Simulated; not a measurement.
**Structure relaxation of Y2Pb**

All numbers below come from DFT PBE, scalar-relativistic, plane waves, PAW. Cutoff 420 eV, Γ-centred k mesh, Gaussian smearing, no spin polarisation in the final step.

Y2Pb was placed on the AlB2 structure type (P6/mmm, No. 191), with Pb in place of Al, Y in place of B, at a guessed volume.

```
Y Pb
1.0
     4.38835    0.00000    0.00000
    -2.19418    3.80043    0.00000
     0.00000    0.00000    4.73826
Y Pb
2 1
Direct
  0.33333 0.66667 0.50000
  0.66667 0.33333 0.50000
  0.00000 0.00000 0.00000
```

Steps on the 6×6×4 mesh (3 atoms). 12 of 12 steps are shown, and the free energy counts from the last. Trial steps that were taken back and renewals of the plane-wave basis can be among the rows.

```
step  ΔF (meV/atom) V (Å³/atom) P (GPa)
   1         1105.7        26.34     9.92
   2          771.4        27.95     5.39
   3          517.8        28.61     3.35
   4          341.4        28.76     1.84
   5          208.5        28.48     1.55
   6           84.3        28.01     1.34
   7           22.5        27.42     1.49
   8           16.6        27.87     0.50
   9           16.1        28.25    -0.11
  10            2.4        28.25     0.71
  11            0.0        28.76     0.06
  12            0.0        28.76     0.06
```

A final relaxation ran on a 12×12×14 mesh. The relaxed crystal, P6/mmm (No. 191):

Space group P6/mmm (No. 191). a = 5.474 Å, b = 5.474 Å, c = 3.344 Å, α = 90.00°, β = 90.00°, γ = 120.00°
```tsv
atom	site	symmetry	x	y	z
Y	2d	-6m2	0.3333	0.6667	0.5000
Pb	1a	6/mmm	0.0000	0.0000	0.0000
```

| Quantity | Value |
| --- | --- |
| Volume per atom | 28.92 Å³ |
| Density | 7.37 g/cm³ |
| Energy over the elements | 0.02 eV/atom |
| Gap on the 12×12×14 mesh | 0 eV (a metal) |

The zero of energy is the elements' standard structures at the same level; no fitted shifts are applied.

The final run used a 12×12×14 mesh on its 3-atom cell and 0.10 eV smearing. For metals, differences of a few meV/atom aren't resolved. Spin–orbit coupling is left out.

Symmetry constrained the relaxation, so the result can be a saddle point.

Cost: 4 runs of about 2.6 core-minutes in all, on AMD EPYC 7R43 (Zen 3) (shared hosts).